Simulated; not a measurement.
Nudged elastic band run: BH$_{7}$NP

input.yaml

```yaml
crystal:
  periodic: [false, false, false]
  atoms:
    - { symbol: B, position_ang: [0.10726, -0.557599, -0.272255] }
    - { symbol: H, position_ang: [0.183847, -1.180611, 0.759307] }
    - { symbol: "N", position_ang: [1.272206, -0.243041, -0.963615] }
    - { symbol: H, position_ang: [2.198218, -0.512252, -0.650792] }
    - { symbol: H, position_ang: [1.280189, 0.276287, -1.834557] }
    - { symbol: H, position_ang: [-0.955752, -0.197975, -0.719009] }
    - { symbol: P, position_ang: [0.212735, 3.134919, 1.353382] }
    - { symbol: H, position_ang: [1.051433, 2.839586, 2.473948] }
    - { symbol: H, position_ang: [0.977117, 2.315988, 0.466621] }
    - { symbol: H, position_ang: [-0.702556, 2.078797, 1.656572] }
basis:
  gaussian: { orbitals: def2-SVP }
hamiltonian:
  xc: b3lyp
  dispersion: d4
neb:
  order_check: false
  images: 7
  f_tol: 0.05
  max_iterations: 60
  final_atoms:
    - { symbol: B, position_ang: [1.07559157, 0.29123308, -0.11162182] }
    - { symbol: H, position_ang: [-2.49553119, 0.40623029, 2.51611699] }
    - { symbol: "N", position_ang: [1.56903518, 0.17456879, -1.4088751] }
    - { symbol: H, position_ang: [1.79472472, -0.72136682, -1.82675252] }
    - { symbol: H, position_ang: [1.73923543, 0.96110851, -2.02704245] }
    - { symbol: H, position_ang: [0.91697586, -0.71379863, 0.54252195] }
    - { symbol: P, position_ang: [0.4795531, 1.96791787, 0.6447332] }
    - { symbol: H, position_ang: [1.21341231, 1.87479046, 1.86437171] }
    - { symbol: H, position_ang: [1.39512726, 2.85741316, -0.00112694] }
    - { symbol: H, position_ang: [-2.06342722, 0.85600229, 2.07727698] }
  initial_path:
    images:
      - { positions_ang: [[0.10726, -0.557599, -0.272255], [0.183847, -1.180611, 0.759307], [1.272206, -0.243041, -0.963615], [2.198218, -0.512252, -0.650792], [1.280189, 0.276287, -1.834557], [-0.955752, -0.197975, -0.719009], [0.212735, 3.134919, 1.353382], [1.051433, 2.839586, 2.473948], [0.977117, 2.315988, 0.466621], [-0.702556, 2.078797, 1.656572]] }
      - { positions_ang: [[0.07834886, -0.41579978, -0.20723481], [0.13206018, -0.88630497, 0.95140494], [1.28946406, -0.18277218, -0.91627694], [2.09814159, -0.61516843, -0.74545256], [1.41203473, 0.43523467, -1.63598303], [-0.9750592, -0.14135403, -0.69350386], [0.18755776, 2.87544445, 1.19092436], [0.95363772, 2.65925555, 2.3587731], [0.96832267, 2.44950606, 0.30783252], [-0.51981137, 1.77605766, 1.65911827]] }
      - { positions_ang: [[0.04943772, -0.27400056, -0.14221462], [0.08027336, -0.59199894, 1.14350289], [1.30672212, -0.12250337, -0.86893888], [1.99806519, -0.71808485, -0.84011312], [1.54388046, 0.59418235, -1.43740905], [-0.99436639, -0.08473307, -0.66799871], [0.16238052, 2.6159699, 1.02846672], [0.85584244, 2.4789251, 2.24359821], [0.95952834, 2.58302412, 0.14904403], [-0.33706675, 1.47331833, 1.66166454]] }
      - { positions_ang: [[0.02052658, -0.13220135, -0.07719443], [0.02848654, -0.29769291, 1.33560083], [1.32398017, -0.06223455, -0.82160082], [1.89798878, -0.82100128, -0.93477369], [1.67572619, 0.75313002, -1.23883508], [-1.01367359, -0.0281121, -0.64249357], [0.13720328, 2.35649534, 0.86600908], [0.75804716, 2.29859465, 2.12842331], [0.950734, 2.71654218, -0.00974445], [-0.15432212, 1.17057899, 1.66421081]] }
      - { positions_ang: [[-0.00838456, 0.00959787, -0.01217425], [-0.02330028, -0.00338688, 1.52769877], [1.34123823, -0.00196573, -0.77426276], [1.79791238, -0.92391771, -1.02943425], [1.80757192, 0.91207769, -1.0402611], [-1.03298078, 0.02850886, -0.61698843], [0.11202604, 2.09702079, 0.70355144], [0.66025188, 2.1182642, 2.01324841], [0.94193967, 2.85006024, -0.16853293], [0.0284225, 0.86783965, 1.66675709]] }
      - { positions_ang: [[0.26260948, 0.08000667, -0.03703614], [-0.64135801, 0.09901741, 1.77480333], [1.39818747, 0.0421679, -0.93291585], [1.79711546, -0.87327998, -1.22876382], [1.7904878, 0.9243354, -1.28695644], [-0.54549162, -0.15706801, -0.32711083], [0.20390781, 2.06474506, 0.68884688], [0.79854199, 2.05739577, 1.97602924], [1.05523657, 2.85189847, -0.12668144], [-0.49453993, 0.86488031, 1.76938706]] }
      - { positions_ang: [[0.53360351, 0.15041548, -0.06189803], [-1.25941574, 0.2014217, 2.02190788], [1.4551367, 0.08630153, -1.09156893], [1.79631855, -0.82264226, -1.42809338], [1.77340367, 0.9365931, -1.53365178], [-0.05800246, -0.34264488, -0.03723324], [0.29578957, 2.03246933, 0.67414232], [0.93683209, 1.99652733, 1.93881006], [1.16853347, 2.8537367, -0.08482994], [-1.01750236, 0.86192097, 1.87201703]] }
      - { positions_ang: [[0.80459754, 0.22082428, -0.08675992], [-1.87747346, 0.30382599, 2.26901244], [1.51208594, 0.13043516, -1.25022202], [1.79552163, -0.77200454, -1.62742295], [1.75631955, 0.94885081, -1.78034711], [0.4294867, -0.52822176, 0.25264436], [0.38767134, 2.0001936, 0.65943776], [1.0751222, 1.9356589, 1.90159089], [1.28183036, 2.85557493, -0.04297844], [-1.54046479, 0.85896163, 1.97464701]] }
      - { positions_ang: [[1.07559157, 0.29123308, -0.11162182], [-2.49553119, 0.40623029, 2.51611699], [1.56903518, 0.17456879, -1.4088751], [1.79472472, -0.72136682, -1.82675252], [1.73923543, 0.96110851, -2.02704245], [0.91697586, -0.71379863, 0.54252195], [0.4795531, 1.96791787, 0.6447332], [1.21341231, 1.87479046, 1.86437171], [1.39512726, 2.85741316, -0.00112694], [-2.06342722, 0.85600229, 2.07727698]] }
```

Run as:

```bash
$ dft run input.yaml --threads 1 --pin off --max-ram 2048MiB --backend cpu --events-out ev --progress --plain --runs-dir out
```

Output, in part (warnings, iteration lines):

```
NEB end point (image 0): max|allowed force component| = 1.903e-2 eV/Å (the criterion of neb.relax_end_points is 1.000e-2)
NEB end point (image 8): max|allowed force component| = 2.638e-2 eV/Å (the criterion of neb.relax_end_points is 1.000e-2)
NEB iter   1: max|band force component| = 2.688e1 eV/Å  barrier→ = 6.3453 eV  barrier← = 6.2069 eV  Δτ_max = 0.2000 Å  (220 SCF iters)
NEB iter   2: max|band force component| = 4.294e0 eV/Å  barrier→ = 2.9768 eV  barrier← = 2.8384 eV  Δτ_max = 0.2000 Å  (205 SCF iters)
NEB iter   3: max|band force component| = 2.459e0 eV/Å  barrier→ = 1.9064 eV  barrier← = 1.7680 eV  Δτ_max = 0.2000 Å  (188 SCF iters)
NEB iter   4: max|band force component| = 2.244e0 eV/Å  barrier→ = 2.1218 eV  barrier← = 1.9835 eV  Δτ_max = 0.1997 Å  (184 SCF iters)
NEB iter   5: max|band force component| = 2.072e0 eV/Å  barrier→ = 2.1188 eV  barrier← = 1.9804 eV  Δτ_max = 0.2000 Å  (192 SCF iters)
NEB iter   6: max|band force component| = 2.729e0 eV/Å  barrier→ = 2.0447 eV  barrier← = 1.9064 eV  Δτ_max = 0.1008 Å  (188 SCF iters)
NEB iter   7: max|band force component| = 6.402e-1 eV/Å  barrier→ = 1.9885 eV  barrier← = 1.8501 eV  Δτ_max = 0.2000 Å  (189 SCF iters)
NEB iter   8: max|band force component| = 8.078e-1 eV/Å  barrier→ = 1.8998 eV  barrier← = 1.7615 eV  Δτ_max = 0.1010 Å  (184 SCF iters)
NEB iter   9: max|band force component| = 7.918e-1 eV/Å  barrier→ = 1.7255 eV  barrier← = 1.5871 eV  Δτ_max = 0.1004 Å  (191 SCF iters)
NEB iter  10: max|band force component| = 1.101e0 eV/Å  barrier→ = 1.4605 eV  barrier← = 1.3222 eV  Δτ_max = 0.1023 Å  (188 SCF iters)
NEB iter  11: max|band force component| = 1.360e0 eV/Å  barrier→ = 1.3133 eV  barrier← = 1.1749 eV  Δτ_max = 0.1002 Å  (180 SCF iters)
NEB iter  12: max|band force component| = 1.324e0 eV/Å  barrier→ = 1.3441 eV  barrier← = 1.2057 eV  Δτ_max = 0.2000 Å  (194 SCF iters)
NEB iter  13: max|band force component| = 8.534e-1 eV/Å  barrier→ = 1.4510 eV  barrier← = 1.3126 eV  Δτ_max = 0.1985 Å  (185 SCF iters)
NEB iter  14: max|band force component| = 9.900e-1 eV/Å  barrier→ = 1.5033 eV  barrier← = 1.3649 eV  Δτ_max = 0.1003 Å  (185 SCF iters)
NEB iter  15: max|band force component| = 1.308e0 eV/Å  barrier→ = 1.4743 eV  barrier← = 1.3360 eV  Δτ_max = 0.0502 Å  (190 SCF iters)
NEB iter  16: max|band force component| = 1.171e0 eV/Å  barrier→ = 1.4247 eV  barrier← = 1.2864 eV  Δτ_max = 0.0502 Å  (186 SCF iters)
NEB iter  17: max|band force component| = 6.474e-1 eV/Å  barrier→ = 1.3533 eV  barrier← = 1.2150 eV  Δτ_max = 0.1014 Å  (191 SCF iters)
NEB iter  18: max|band force component| = 5.987e-1 eV/Å  barrier→ = 1.2466 eV  barrier← = 1.1082 eV  Δτ_max = 0.0996 Å  (177 SCF iters)
NEB iter  19: max|band force component| = 7.168e-1 eV/Å  barrier→ = 1.1492 eV  barrier← = 1.0109 eV  Δτ_max = 0.0994 Å  (189 SCF iters)
NEB iter  20: max|band force component| = 7.879e-1 eV/Å  barrier→ = 1.0509 eV  barrier← = 0.9126 eV  Δτ_max = 0.0996 Å  (184 SCF iters)
NEB iter  21: max|band force component| = 8.593e-1 eV/Å  barrier→ = 0.9756 eV  barrier← = 0.8373 eV  Δτ_max = 0.2000 Å  (182 SCF iters)
NEB iter  22: max|band force component| = 9.250e-1 eV/Å  barrier→ = 0.7385 eV  barrier← = 0.6002 eV  Δτ_max = 0.0994 Å  (175 SCF iters)
NEB iter  23: max|band force component| = 8.328e-1 eV/Å  barrier→ = 0.6472 eV  barrier← = 0.5089 eV  Δτ_max = 0.1032 Å  (182 SCF iters)
NEB iter  24: max|band force component| = 6.286e-1 eV/Å  barrier→ = 0.6057 eV  barrier← = 0.4673 eV  Δτ_max = 0.1007 Å  (184 SCF iters)
NEB iter  25: max|band force component| = 5.839e-1 eV/Å  barrier→ = 0.6403 eV  barrier← = 0.5019 eV  Δτ_max = 0.1000 Å  (184 SCF iters)
NEB iter  26: max|band force component| = 7.129e-1 eV/Å  barrier→ = 0.7198 eV  barrier← = 0.5814 eV  Δτ_max = 0.1005 Å  (184 SCF iters)
NEB iter  27: max|band force component| = 7.408e-1 eV/Å  barrier→ = 0.8304 eV  barrier← = 0.6921 eV  Δτ_max = 0.1984 Å  (182 SCF iters)
NEB iter  28: max|band force component| = 6.873e-1 eV/Å  barrier→ = 1.1161 eV  barrier← = 0.9777 eV  Δτ_max = 0.1983 Å  (187 SCF iters)
NEB iter  29: max|band force component| = 7.451e-1 eV/Å  barrier→ = 1.4784 eV  barrier← = 1.3400 eV  Δτ_max = 0.1993 Å  (187 SCF iters)
NEB iter  30: max|band force component| = 7.987e-1 eV/Å  barrier→ = 1.8624 eV  barrier← = 1.7241 eV  Δτ_max = 0.1985 Å  (185 SCF iters)
NEB iter  31: max|band force component| = 6.776e-1 eV/Å  barrier→ = 1.8357 eV  barrier← = 1.6974 eV  Δτ_max = 0.1993 Å  (187 SCF iters)
NEB iter  32: max|band force component| = 6.566e-1 eV/Å  barrier→ = 1.7665 eV  barrier← = 1.6282 eV  Δτ_max = 0.2000 Å  (185 SCF iters)
NEB iter  33: max|band force component| = 5.885e-1 eV/Å  barrier→ = 1.2919 eV  barrier← = 1.1536 eV  Δτ_max = 0.2000 Å  (182 SCF iters)
NEB iter  34: max|band force component| = 9.694e-1 eV/Å  barrier→ = 0.8572 eV  barrier← = 0.7188 eV  Δτ_max = 0.1002 Å  (189 SCF iters)
NEB iter  35: max|band force component| = 5.718e-1 eV/Å  barrier→ = 0.6630 eV  barrier← = 0.5247 eV  Δτ_max = 0.1005 Å  (185 SCF iters)
NEB iter  36: max|band force component| = 4.532e-1 eV/Å  barrier→ = 0.4881 eV  barrier← = 0.3498 eV  CI = image 4  Δτ_max = 0.1018 Å  (185 SCF iters)
NEB iter  37: max|band force component| = 4.234e-1 eV/Å  barrier→ = 0.5030 eV  barrier← = 0.3646 eV  CI = image 4  Δτ_max = 0.1991 Å  (185 SCF iters)
NEB iter  38: max|band force component| = 4.022e-1 eV/Å  barrier→ = 0.5111 eV  barrier← = 0.3727 eV  CI = image 4  Δτ_max = 0.1991 Å  (188 SCF iters)
NEB iter  39: max|band force component| = 4.453e-1 eV/Å  barrier→ = 0.5306 eV  barrier← = 0.3923 eV  CI = image 4  Δτ_max = 0.0998 Å  (184 SCF iters)
NEB iter  40: max|band force component| = 4.205e-1 eV/Å  barrier→ = 0.5288 eV  barrier← = 0.3904 eV  CI = image 4  Δτ_max = 0.1979 Å  (189 SCF iters)
NEB iter  41: max|band force component| = 5.744e-1 eV/Å  barrier→ = 0.5527 eV  barrier← = 0.4143 eV  CI = image 4  Δτ_max = 0.1968 Å  (182 SCF iters)
NEB iter  42: max|band force component| = 7.811e-1 eV/Å  barrier→ = 0.6156 eV  barrier← = 0.4772 eV  CI = image 4  Δτ_max = 0.1969 Å  (182 SCF iters)
NEB iter  43: max|band force component| = 9.483e-1 eV/Å  barrier→ = 0.6194 eV  barrier← = 0.4810 eV  CI = image 4  Δτ_max = 0.1990 Å  (175 SCF iters)
NEB iter  44: max|band force component| = 7.719e-1 eV/Å  barrier→ = 0.6248 eV  barrier← = 0.4864 eV  CI = image 4  Δτ_max = 0.1954 Å  (185 SCF iters)
NEB iter  45: max|band force component| = 6.567e-1 eV/Å  barrier→ = 0.5739 eV  barrier← = 0.4355 eV  CI = image 4  Δτ_max = 0.1973 Å  (181 SCF iters)
NEB iter  46: max|band force component| = 5.319e-1 eV/Å  barrier→ = 0.5306 eV  barrier← = 0.3922 eV  CI = image 4  Δτ_max = 0.2000 Å  (186 SCF iters)
NEB iter  47: max|band force component| = 5.418e-1 eV/Å  barrier→ = 0.4576 eV  barrier← = 0.3192 eV  CI = image 4  Δτ_max = 0.1990 Å  (184 SCF iters)
NEB iter  48: max|band force component| = 4.857e-1 eV/Å  barrier→ = 0.3943 eV  barrier← = 0.2559 eV  CI = image 4  Δτ_max = 0.2000 Å  (184 SCF iters)
NEB iter  49: max|band force component| = 5.310e-1 eV/Å  barrier→ = 0.3300 eV  barrier← = 0.1916 eV  CI = image 4  Δτ_max = 0.1991 Å  (182 SCF iters)
NEB iter  50: max|band force component| = 5.202e-1 eV/Å  barrier→ = 0.2881 eV  barrier← = 0.1498 eV  CI = image 4  Δτ_max = 0.1992 Å  (187 SCF iters)
NEB iter  51: max|band force component| = 3.486e-1 eV/Å  barrier→ = 0.2446 eV  barrier← = 0.1062 eV  CI = image 4  Δτ_max = 0.1980 Å  (167 SCF iters)
NEB iter  52: max|band force component| = 2.387e-1 eV/Å  barrier→ = 0.2310 eV  barrier← = 0.0926 eV  CI = image 4  Δτ_max = 0.1979 Å  (180 SCF iters)
NEB iter  53: max|band force component| = 2.554e-1 eV/Å  barrier→ = 0.2180 eV  barrier← = 0.0797 eV  CI = image 4  Δτ_max = 0.2000 Å  (178 SCF iters)
NEB iter  54: max|band force component| = 5.085e-1 eV/Å  barrier→ = 0.1956 eV  barrier← = 0.0572 eV  CI = image 3  Δτ_max = 0.2000 Å  (182 SCF iters)
NEB iter  55: max|band force component| = 6.288e-1 eV/Å  barrier→ = 0.2161 eV  barrier← = 0.0777 eV  CI = image 3  Δτ_max = 0.1000 Å  (183 SCF iters)
NEB iter  56: max|band force component| = 8.322e-1 eV/Å  barrier→ = 0.1900 eV  barrier← = 0.0516 eV  CI = image 4  Δτ_max = 0.0504 Å  (183 SCF iters)
NEB iter  57: max|band force component| = 3.843e-1 eV/Å  barrier→ = 0.1924 eV  barrier← = 0.0540 eV  CI = image 4  Δτ_max = 0.1012 Å  (184 SCF iters)
NEB iter  58: max|band force component| = 1.638e-1 eV/Å  barrier→ = 0.1719 eV  barrier← = 0.0336 eV  CI = image 4  Δτ_max = 0.2000 Å  (184 SCF iters)
NEB iter  59: max|band force component| = 4.263e-1 eV/Å  barrier→ = 0.1847 eV  barrier← = 0.0464 eV  CI = image 3  Δτ_max = 0.0990 Å  (175 SCF iters)
NEB iter  60: max|band force component| = 4.215e-1 eV/Å  barrier→ = 0.1731 eV  barrier← = 0.0348 eV  CI = image 3  Δτ_max = 0.1940 Å  (174 SCF iters)
Error: NEB band did not converge after 60 iterations: max|band force component| = 4.21e-1 eV/Å (threshold 5.0e-2); raise `neb.max_iterations` in a new run, which can start from the last band evaluated (`neb.initial_path`, with `crystal.atoms` and `neb.final_atoms` set to its first and last images), …
```

The run ended unconverged. The band didn't meet its force threshold, so its energies are provisional: the largest band force was still 0.42 eV/Å, and over the last iterations the top moved between 0.17 and 0.18 eV. Neighbouring images lie up to 3.6 Å apart, so the band is torn or far too coarse. Inner images lie below an end point, which means an intermediate or an end that isn't the lowest structure nearby. The orbitals stay closed-shell, which can raise the energy where a bond breaks towards radicals; this wasn't checked here.

Final band (atoms are numbered from 1 in the order of the input):

```tsv
image	path coordinate (Å)	energy (kcal/mol)	B1–H2 (Å)	P7–H10 (Å)	B1–P7 (Å)
0	0.00	0.0	1.21	1.43	4.04
1	3.60	-0.2	1.21	1.43	4.45
2	7.21	-0.1	1.21	1.43	3.85
3	10.81	4.0	1.21	1.44	3.03
4	14.33	3.6	2.97	3.94	1.93
5	17.84	3.3	3.61	3.10	1.94
6	21.36	2.9	3.27	4.96	1.93
7	24.87	3.5	3.32	4.45	1.93
8	28.39	3.2	4.44	3.12	1.93
```

Time of the run: 15 min on 1 thread of Intel(R) Xeon(R) Platinum 8375C CPU @ 2.90GHz (Ice Lake) (shared host), peak memory 0.18 GiB.
